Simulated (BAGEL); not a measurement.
# C3H6O2 (ethyl formate), step by step

Wanted: a single-point energy (HF/3-21G), then the energy (CASSCF(2,2)/3-21G) of C3H6O2 (ethyl formate). 

Program for the calculation: BAGEL 1.2.2.

1 further run of the same task is left out (set aside as unsound or not needed).

## 1. The structure to begin with

C3H6O2: 11 atoms, total charge 0, spin state singlet. As SMILES, `CCOC=O`. The coordinates come from a PBE0-D4/def2-TZVP relaxation. This is one conformer, not always the lowest.

Bond lengths: C1–C2 1.508 Å, C2–O3 1.438 Å, O3–C4 1.329 Å, C4–O5 1.197 Å, C1–H6 1.092 Å, C1–H7 1.091 Å, C1–H8 1.092 Å, C2–H9 1.091 Å, C2–H10 1.090 Å, C4–H11 1.100 Å. Some angles: C1–C2–O3 111.3°, C2–O3–C4 116.4°, O3–C4–O5 126.3°, C1–C2–H9 111.3°, C1–C2–H10 111.5°, O3–C2–H9 108.7°, O3–C2–H10 104.4°, C2–C1–H6 109.6°, C2–C1–H7 110.8°, C2–C1–H8 110.9°.

## 2. A single-point energy at HF/3-21G (density fitting with tzvpp-jkfit) (run 1)

File hf.json:

```json
{ "bagel" : [

{
  "title" : "molecule",
  "basis" : "3-21g",
  "df_basis" : "tzvpp-jkfit",
  "angstrom" : false,
  "cartesian" : true,
  "finite_nucleus" : true,
  "geometry" : [
    { "atom" : "C", "xyz" : [    -0.56599376,    -0.99189079,     2.32893438 ] },
    { "atom" : "C", "xyz" : [     0.30384717,     1.25499358,     0.80543718 ] },
    { "atom" : "O", "xyz" : [    -0.92730940,     1.34456659,    -1.61567993 ] },
    { "atom" : "C", "xyz" : [     0.10828131,    -0.02796795,    -3.44704942 ] },
    { "atom" : "O", "xyz" : [     1.96210264,    -1.31184788,    -3.27489537 ] },
    { "atom" : "H", "xyz" : [     0.29591032,    -0.93463209,     4.20392064 ] },
    { "atom" : "H", "xyz" : [    -0.00890250,    -2.75500526,     1.41846433 ] },
    { "atom" : "H", "xyz" : [    -2.61596866,    -0.97374942,     2.55929200 ] },
    { "atom" : "H", "xyz" : [     2.34418447,     1.21379755,     0.51026196 ] },
    { "atom" : "H", "xyz" : [    -0.21677237,     3.03039127,     1.71174983 ] },
    { "atom" : "H", "xyz" : [    -1.00949170,     0.20238967,    -5.18465260 ] }
  ]
},

{
  "title" : "hf"
},

{
  "title" : "print",
  "file" : "orbitals.molden",
  "orbitals" : true
}

]}
```

The run is started by

```
$ BAGEL_NUM_THREADS=1 BAGEL hf.json > hf.out
```

What it wrote:

```text
* using 1 threads per process

  ===============================================================
  ===============================================================

  Cartesian basis functions are used
  *** Geometry ***

  { "atom" : "C", "xyz" : [     -0.565994,     -0.991891,      2.328934 ] },
  { "atom" : "C", "xyz" : [      0.303847,      1.254994,      0.805437 ] },
  { "atom" : "O", "xyz" : [     -0.927309,      1.344567,     -1.615680 ] },
  { "atom" : "C", "xyz" : [      0.108281,     -0.027968,     -3.447049 ] },
  { "atom" : "O", "xyz" : [      1.962103,     -1.311848,     -3.274895 ] },
  { "atom" : "H", "xyz" : [      0.295910,     -0.934632,      4.203921 ] },
  { "atom" : "H", "xyz" : [     -0.008903,     -2.755005,      1.418464 ] },
  { "atom" : "H", "xyz" : [     -2.615969,     -0.973749,      2.559292 ] },
  { "atom" : "H", "xyz" : [      2.344184,      1.213798,      0.510262 ] },
  { "atom" : "H", "xyz" : [     -0.216772,      3.030391,      1.711750 ] },
  { "atom" : "H", "xyz" : [     -1.009492,      0.202390,     -5.184653 ] },

  Number of auxiliary basis functions:      573

  Since a DF basis is specified, we compute 2- and 3-index integrals:
    o Being stored without compression. Storage requirement is 0.015 GB

  Number of basis functions:       57
  Number of electrons      :       40

    * METHOD: MOLECULE                             0.27

  *** RHF ***

  === Nuclear Repulsion ===
   181.4028663610

      * DIIS with orbital gradients will be used.

  === RHF iteration (3-21g) ===
      0       -215.48288434          0.20070042           0.05
      1       -166.26744901          0.14557661           0.06
      2       -223.63198919          0.18946869           0.05
      3       -238.39883987          0.15331573           0.05
      4       -240.10302858          0.15035650           0.05
      5       -246.06653713          0.15290542           0.05
      6       -243.83468292          0.16695336           0.05
      7       -178.60739697          0.20175504           0.05
      8       -264.79359688          0.04624731           0.05
      9       -265.14430087          0.02551287           0.06
     10       -265.29916544          0.00949911           0.05
     11       -265.33211199          0.00358358           0.05
     12       -265.33475452          0.00199282           0.05
     13       -265.33647094          0.00029466           0.05
     14       -265.33651451          0.00011191           0.06
     15       -265.33652072          0.00002989           0.05
     16       -265.33652132          0.00001223           0.05
     17       -265.33652142          0.00000574           0.05
     18       -265.33652145          0.00000148           0.06
     19       -265.33652145          0.00000052           0.05
     20       -265.33652145          0.00000022           0.06
     21       -265.33652145          0.00000007           0.05
     22       -265.33652145          0.00000004           0.05
     23       -265.33652145          0.00000002           0.06
     24       -265.33652145          0.00000001           0.06
    * SCF iteration converged.

    * Permanent dipole moment:
           (    0.401965,    -0.372084,    -0.441371) a.u.

    * METHOD: HF                                   1.38

    * METHOD: PRINT                                0.01

  ===============================================================
```

Run time: 1.8 s. Hardware: 1 thread of Arm Neoverse V1, shared host.

## 3. The energy at CASSCF(2,2)/3-21G (density fitting with tzvpp-jkfit, 2 states averaged) (run 2)

File input.json:

```json
{ "bagel" : [

{
  "title" : "molecule",
  "basis" : "3-21g",
  "df_basis" : "tzvpp-jkfit",
  "cartesian" : true,
  "finite_nucleus" : true,
  "geometry" : [
    { "atom" : "C", "xyz" : [    -0.56599376,    -0.99189079,     2.32893438 ] },
    { "atom" : "C", "xyz" : [     0.30384717,     1.25499358,     0.80543718 ] },
    { "atom" : "O", "xyz" : [    -0.92730940,     1.34456659,    -1.61567993 ] },
    { "atom" : "C", "xyz" : [     0.10828131,    -0.02796795,    -3.44704942 ] },
    { "atom" : "O", "xyz" : [     1.96210264,    -1.31184788,    -3.27489537 ] },
    { "atom" : "H", "xyz" : [     0.29591032,    -0.93463209,     4.20392064 ] },
    { "atom" : "H", "xyz" : [    -0.00890250,    -2.75500526,     1.41846433 ] },
    { "atom" : "H", "xyz" : [    -2.61596866,    -0.97374942,     2.55929200 ] },
    { "atom" : "H", "xyz" : [     2.34418447,     1.21379755,     0.51026196 ] },
    { "atom" : "H", "xyz" : [    -0.21677237,     3.03039127,     1.71174983 ] },
    { "atom" : "H", "xyz" : [    -1.00949170,     0.20238967,    -5.18465260 ] }
  ]
},

{
  "title" : "hf",
  "charge" : 0
},

{
  "title" : "casscf",
  "nstate" : 2,
  "nact" : 2,
  "nclosed" : 19,
  "charge" : 0,
  "active" : [16, 21],
  "maxiter" : 200,
  "natocc" : true
},

{
  "title" : "print",
  "file" : "orbitals.molden",
  "orbitals" : true
}

]}
```

The run is started by

```
$ BAGEL_NUM_THREADS=1 BAGEL input.json > input.out
```

What it wrote:

```text
* using 1 threads per process

  ===============================================================
  ===============================================================

  Cartesian basis functions are used
  *** Geometry ***

  { "atom" : "C", "xyz" : [     -0.565994,     -0.991891,      2.328934 ] },
  { "atom" : "C", "xyz" : [      0.303847,      1.254994,      0.805437 ] },
  { "atom" : "O", "xyz" : [     -0.927309,      1.344567,     -1.615680 ] },
  { "atom" : "C", "xyz" : [      0.108281,     -0.027968,     -3.447049 ] },
  { "atom" : "O", "xyz" : [      1.962103,     -1.311848,     -3.274895 ] },
  { "atom" : "H", "xyz" : [      0.295910,     -0.934632,      4.203921 ] },
  { "atom" : "H", "xyz" : [     -0.008903,     -2.755005,      1.418464 ] },
  { "atom" : "H", "xyz" : [     -2.615969,     -0.973749,      2.559292 ] },
  { "atom" : "H", "xyz" : [      2.344184,      1.213798,      0.510262 ] },
  { "atom" : "H", "xyz" : [     -0.216772,      3.030391,      1.711750 ] },
  { "atom" : "H", "xyz" : [     -1.009492,      0.202390,     -5.184653 ] },

  Number of auxiliary basis functions:      573

  Since a DF basis is specified, we compute 2- and 3-index integrals:
    o Being stored without compression. Storage requirement is 0.015 GB

  Number of basis functions:       57
  Number of electrons      :       40

    * METHOD: MOLECULE                             0.27

  *** RHF ***

  === Nuclear Repulsion ===
   181.4028663610

      * DIIS with orbital gradients will be used.

  === RHF iteration (3-21g) ===
      0       -215.48288434          0.20070042           0.06
      1       -166.26744901          0.14557661           0.05
      2       -223.63198919          0.18946869           0.05
      3       -238.39883987          0.15331573           0.05
      4       -240.10302858          0.15035650           0.05
      5       -246.06653713          0.15290542           0.05
      6       -243.83468292          0.16695336           0.05
      7       -178.60739697          0.20175504           0.05
      8       -264.79359688          0.04624731           0.05
      9       -265.14430087          0.02551287           0.05
[... 11 lines of this table left out ...]
     21       -265.33652145          0.00000007           0.05
     22       -265.33652145          0.00000004           0.05
     23       -265.33652145          0.00000002           0.05
     24       -265.33652145          0.00000001           0.05
    * SCF iteration converged.

    * Permanent dipole moment:
           (    0.401965,    -0.372084,    -0.441371) a.u.

    * METHOD: HF                                   1.36

  ---------------------------
      CASSCF calculation
  ---------------------------

    ==== Active orbitals : =====
         Orbital 16
         Orbital 21
    ============================

    * nstate   :      2
    * nclosed  :     19
    * nact     :      2
    * nvirt    :     36
  === CASSCF iteration (3-21g) ===

    * Using the second-order algorithm

      0  0      -265.33796591     1.26e-02      0.03
      0  1      -264.79953724     0.00e+00      0.03

      1  0      -265.33050739     2.35e-03      0.41
      1  1      -264.83030533     0.00e+00      0.41

      2  0      -265.32774582     2.75e-03      0.32
      2  1      -264.85315345     0.00e+00      0.32

      3  0      -265.33007372     5.76e-03      0.29
[... 27 lines of this table left out ...]
     12  1      -265.12883314     0.00e+00      0.23

     13  0      -265.32430952     4.70e-09      0.22
     13  1      -265.12883314     0.00e+00      0.22

    * Second-order optimization converged. *

     guess   0:   closed 1.                   open ..
     guess   1:   closed ..                   open 11

  === FCI iteration ===

      0  0      -265.32413463     5.36e-03      0.00
      0  1      -265.12883314     3.63e-06      0.00

      1  0 *    -265.32430952     2.42e-16      0.00
      1  1 *    -265.12883314     1.31e-16      0.00

     * ci vector, state   0, <S^2> = 0.0000
       2.     0.9998665286

     * ci vector, state   1, <S^2> = 0.0000
       ab     0.7071064542
       ba     0.7071064542

    * METHOD: CASSCF                               3.70

    * METHOD: PRINT                                0.01

  ===============================================================
```

Wall time 5.7 s (1 thread of Arm Neoverse V1, shared host).

## 4. Summary of results

```
                                                                   quantity          value
                                              run 1, HF/3-21G: total energy  -265.33652 Eh
                                             run 1, HF/3-21G: dipole moment         1.79 D
                                               run 1, HF/3-21G: HOMO energy      -12.10 eV
                                               run 1, HF/3-21G: LUMO energy        5.18 eV
                                             run 1, HF/3-21G: HOMO–LUMO gap       17.28 eV
                  run 2, CASSCF(2,2)/3-21G: energy of the lowest of 2 roots  -265.32431 Eh
run 2, CASSCF(2,2)/3-21G: lowest excitation energy within this active space        5.32 eV
```

**Reading.** The orbitals (run 2, CASSCF(2,2)/3-21G) are averaged over several states, so each root lies above its own optimum (it can stand above Hartree-Fock), and forces and dipoles share that bias.
